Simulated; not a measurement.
Spectroscopic constants of BF, closed-shell singlet (the spin of the measured ground state).

D_e counts from the fitted minimum to each atom's lowest state at the same level, without counterpoise. The singlet is restricted.

Cores are frozen in the correlated methods. CBS: X⁻³ extrapolation of the correlation energy, Hartree–Fock from the larger set.

Codes used: the program with Gaussian orbitals. Each number belongs to the level named beside it.

PBE/def2-TZVPP gives 186.78 kcal/mol for the bond energy D_e.

Q: How do the other levels lie against it? Give each less PBE: r2SCAN/def2-TZVPP, B3LYP/def2-TZVPP, wB97M-V/def2-TZVPP, B2PLYP/def2-TZVPP, CCSD(T)/CBS(aug-cc-pVQZ, aug-cc-pV5Z).

A: r2SCAN/def2-TZVPP -6.19; B3LYP/def2-TZVPP -6.82; wB97M-V/def2-TZVPP -2.20; B2PLYP/def2-TZVPP -6.02; CCSD(T)/CBS(aug-cc-pVQZ, aug-cc-pV5Z) -4.99 kcal/mol. 0 of 5 lie above PBE; the widest gap is to B3LYP/def2-TZVPP.
